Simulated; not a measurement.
For PtS (P4₂/mmc, No. 131), PBE-D3(BJ) (PAW) gives:

* **lattice parameter a**: 3.473 Å
* **lattice parameter c**: 6.115 Å

Task: What does HSE06 (plane waves, PAW) give for the same quantities?

Result: 
- lattice constant a: 3.508 Å (rises by 1.0 %)
- lattice parameter c: 6.057 Å (shrinks by 0.9 %)

Changes are worked out from the printed values.

Unless a cell is named, each level is at its own relaxed cell (PBE-D3(BJ) 18.44, HSE06 18.64 Å³/atom).

Levels without +SOC leave out spin–orbit coupling, which shifts energies and cells of such heavy elements.

The program's density-functional and Hartree–Fock values are scalar-relativistic unless marked +SOC, with PAW data made under PBE.
